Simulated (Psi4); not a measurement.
# CCSD(T)/aug-cc-pVTZ run of PH3 (phosphine)

Aim: the vertical singlet–triplet gap of PH3 (phosphine) at CCSD(T)/aug-cc-pVTZ, from 2 runs. 

Program for the calculation: Psi4 1.11.

1 further run of the same task is left out (set aside as unsound or not needed).

**1. The structure to begin with**

PH3: 4 atoms, total charge 0, spin state singlet. SMILES: `P`. The shape is that of a PBE0-D4/def2-TZVP optimisation.

Bond lengths: P1–H2 1.420 Å, P1–H3 1.420 Å, P1–H4 1.420 Å. Angles: H2–P1–H3 93.1°, H2–P1–H4 93.1°, H3–P1–H4 93.1°.

**2. The energy at CCSD(T)/aug-cc-pVTZ**

Contents of job.py:

```python
import psi4

psi4.set_memory('1600 MB')
psi4.set_num_threads(1)
psi4.core.set_output_file('run.log', False)

molecule = psi4.geometry("""
0 1
P      0.65384524    -0.61699558    -0.62890085
H      1.19222821    -0.06425069     1.94074873
H     -1.90011962    -1.25288842    -0.10809233
H      0.05423514     1.93413469    -1.20356657
units au
symmetry c1
no_reorient
no_com
""")

psi4.set_options({
    'basis': 'aug-cc-pVTZ',
    'puream': True,
    'e_convergence': 1e-09,
    'd_convergence': 1e-08,
    'scf_type': 'pk',
    'num_frozen_docc': 5,
})

E, wfn = psi4.energy("ccsd(t)", molecule=molecule, return_wfn=True)
print(f'ccsd(t) energy: {E:.10f} Eh')
for k, v in sorted(psi4.core.scalar_variables().items()):
    print(f'{k:45s} {v:18.10f}')
```

Launch:

```console
$ python job.py
```

run.log:

```text
[...]
  Running in c1 symmetry.
[...]
  Nuclear repulsion =   17.542621848700300
[...]
  Multiplicity = 1
[...]
  Nalpha       = 9
  Nbeta        = 9
[...]
    Number of basis functions: 119
[...]
   @RHF iter   1:  -342.45260906523595   -3.55621e-01   1.64898e-03 DIIS/ADIIS
[...]
   @RHF iter   9:  -342.48759184715311   -7.67386e-12   3.50780e-09 DIIS
[...]
    Orbital Energies [Eh]
    ---------------------
    Doubly Occupied:
       1A    -79.946652     2A     -7.489283     3A     -5.382675
       4A     -5.382675     5A     -5.381771     6A     -0.854938
       7A     -0.519967     8A     -0.519925     9A     -0.389232
[...]
  @RHF Final Energy:  -342.48759184715311
   => Energetics <=
    Nuclear Repulsion Energy =             17.5426218487002998
    One-Electron Energy =                -508.3261874990177489
    Two-Electron Energy =                 148.2959738031643440
    Total Energy =                       -342.4875918471531122
[...]
 Multipole Moments:
 ------------------------------------------------------------------------------------
     Multipole            Electronic (a.u.)      Nuclear  (a.u.)        Total (a.u.)
 ------------------------------------------------------------------------------------
 L = 1.  Multiply by 2.5417464519 to convert [e a0] to [Debye]
 Dipole X            :         -9.3117216            9.1540223           -0.1576992
 Dipole Y            :          8.7867974           -8.6379381            0.1488592
 Dipole Z            :          8.9560455           -8.8044229            0.1516226
 Magnitude           :                                                    0.2646082
[...]
      * MP2 total energy                      = -342.661214196181277
[...]
      * CCSD total energy                     = -342.689137291261261
[...]
      * CCSD(T) total energy                  = -342.696287962062684
```

The script printed:

```text
ccsd(t) energy: -342.6962879621 Eh
(T) CORRECTION ENERGY                              -0.0071506708
CC D1 DIAGNOSTIC                                    0.0214694576
CC D2 DIAGNOSTIC                                    0.1758173875
CC NEW D1 DIAGNOSTIC                                0.0214694576
CC T1 DIAGNOSTIC                                    0.0135229820
CCSD CORRELATION ENERGY                            -0.2015454441
CCSD DOUBLES ENERGY                                -0.2015454441
CCSD ITERATIONS                                    15.0000000000
CCSD OPPOSITE-SPIN CORRELATION ENERGY              -0.1722094278
CCSD SAME-SPIN CORRELATION ENERGY                  -0.0293360163
CCSD SINGLES ENERGY                                 0.0000000000
CCSD TOTAL ENERGY                                -342.6891372913
CCSD(T) CORRELATION ENERGY                         -0.2086961149
CCSD(T) TOTAL ENERGY                             -342.6962879621
CURRENT CORRELATION ENERGY                         -0.2086961149
CURRENT ENERGY                                   -342.6962879621
CURRENT REFERENCE ENERGY                         -342.4875918472
DD SOLVATION ENERGY                                 0.0000000000
HF KINETIC ENERGY                                 342.4363267713
HF POTENTIAL ENERGY                              -684.9239186185
HF TOTAL ENERGY                                  -342.4875918472
HF VIRIAL RATIO                                     2.0001497069
MP2 CORRELATION ENERGY                             -0.1736223490
MP2 DOUBLES ENERGY                                 -0.1736223490
MP2 OPPOSITE-SPIN CORRELATION ENERGY               -0.1453279509
MP2 SAME-SPIN CORRELATION ENERGY                   -0.0282943981
MP2 SINGLES ENERGY                                 -0.0000000000
MP2 TOTAL ENERGY                                 -342.6612141962
NUCLEAR REPULSION ENERGY                           17.5426218487
ONE-ELECTRON ENERGY                              -508.3261874990
PCM POLARIZATION ENERGY                             0.0000000000
PE ENERGY                                           0.0000000000
SCF ITERATION ENERGY                             -342.4875918472
SCF ITERATIONS                                      9.0000000000
SCF TOTAL ENERGY                                 -342.4875918472
TWO-ELECTRON ENERGY                               148.2959738032
```

Run time: 53 s. Hardware: 1 thread of Intel Xeon Platinum 8259CL at 2.50GHz (Skylake/Cascade Lake), shared host; peak memory 1.6 GiB.

**3. The triplet, same level**

Contents of run_ase.py:

```python
import numpy as np
from ase.calculators.psi4 import Psi4
from ase import Atoms

mol = Atoms(['P', 'H', 'H', 'H'], positions=[
    [0.346000, -0.326500, -0.332800],
    [0.630900, -0.034000, 1.027000],
    [-1.005500, -0.663000, -0.057200],
    [0.028700, 1.023500, -0.636900],
])
calc = Psi4(atoms=mol, method='ccsd(t)', basis='aug-cc-pVTZ', memory='1600MB', num_threads=1, charge=0, multiplicity=3, label='h3p', reference='uhf')
calc.psi4.set_options({'puream': True, 'e_convergence': 1e-09, 'd_convergence': 1e-08, 'scf_type': 'pk', 'num_frozen_docc': 5, 'maxiter': 100})
mol.calc = calc

print(f'energy: {mol.get_potential_energy():.6f} eV')
```

Launch:

```console
$ python run_ase.py
```

h3p.dat:

```text
[...]
  Running in c1 symmetry.
[...]
  Nuclear repulsion =   17.542621841641523
[...]
  Multiplicity = 3
[...]
  Nalpha       = 10
  Nbeta        = 8
[...]
    Number of basis functions: 119
[...]
   @UHF iter   1:  -342.22151279559586   -1.24525e-01   1.62054e-03 ADIIS/DIIS
[...]
   @UHF iter  17:  -342.26517019660525    1.28466e-11   2.75059e-09 DIIS
[...]
   @S^2 Observed:                2.005808844E+00
[...]
    Orbital Energies [Eh]
    ---------------------
    Alpha Occupied:
       1A    -80.115539     2A     -7.659406     3A     -5.560026
       4A     -5.547167     5A     -5.547167     6A     -1.011389
       7A     -0.635125     8A     -0.635080     9A     -0.599194
      10A     -0.126630
    Alpha Virtual:
      11A      0.026629    12A      0.026632    13A      0.030090
      14A      0.030097    15A      0.034839    16A      0.087202
      17A      0.103937    18A      0.103942    19A      0.126132
      20A      0.134756    21A      0.134757    22A      0.231870
      23A      0.231875    24A      0.244887    25A      0.264547
[...]
  @UHF Final Energy:  -342.26517019660525
   => Energetics <=
    Nuclear Repulsion Energy =             17.5426218416415232
    One-Electron Energy =                -505.6610540533765743
    Two-Electron Energy =                 145.8532620151297863
    Total Energy =                       -342.2651701966052542
  UHF NO Occupations:
  HONO-2 :    8  A 1.9978997
  HONO-1 :    9  A 1.0000000
[...]
 Multipole Moments:
 ------------------------------------------------------------------------------------
     Multipole            Electronic (a.u.)      Nuclear  (a.u.)        Total (a.u.)
 ------------------------------------------------------------------------------------
 L = 1.  Multiply by 2.5417464519 to convert [e a0] to [Debye]
 Dipole X            :          1.4978317           -1.2197313            0.2781004
 Dipole Y            :         -1.4134966            1.1510724           -0.2624242
 Dipole Z            :         -1.4409311            1.1733711           -0.2675600
 Magnitude           :                                                    0.4666848
[...]
      * MP2 total energy                      = -342.415575796039263
[...]
      * CCSD total energy                     = -342.444071373240604
[...]
      * CCSD(T) total energy                     = -342.451131686011990
```

On the terminal:

```text
energy: -9318.569939 eV
```

Wall time 2.5 min (1 thread of Intel Xeon Platinum 8259CL at 2.50GHz (Skylake/Cascade Lake), shared host); peak memory 1.6 GiB.

**4. What came out**

Level: CCSD(T)/aug-cc-pVTZ, 5 core orbitals frozen.

| quantity | value |
| --- | --- |
| singlet: total energy | -342.69629 Eh |
| singlet: HOMO energy (Hartree–Fock orbitals) | -10.59 eV |
| singlet: LUMO energy (Hartree–Fock orbitals) | 0.80 eV |
| singlet: HOMO–LUMO gap (Hartree–Fock orbitals) | 11.39 eV |
| singlet: correlation energy (5 core orbitals frozen) | -208.7 mEh |
| singlet: (T) correction | -7.15 mEh |
| singlet: T1 diagnostic | 0.014 |
| triplet: total energy | -342.45113 Eh |
| triplet: HOMO energy (Hartree–Fock orbitals) (highest over α and β) | -3.45 eV |
| triplet: correlation energy (5 core orbitals frozen) | -186.0 mEh |
| triplet: (T) correction | -7.06 mEh |
| triplet: ⟨S²⟩ of the reference determinant | 2.006 |
| triplet: T1 diagnostic | 0.047 |
| vertical energy of the triplet above the singlet | 6.671 eV |

**Reading.** At this shape the triplet lies 6.67 eV (644 kJ/mol) above the singlet. The triples (singlet) make up 3.4 % of the correlation energy. The T1 diagnostic (triplet) of 0.047 is above the customary mark for such species, so a single reference may not serve. The triples (triplet) make up 3.8 % of the correlation energy.
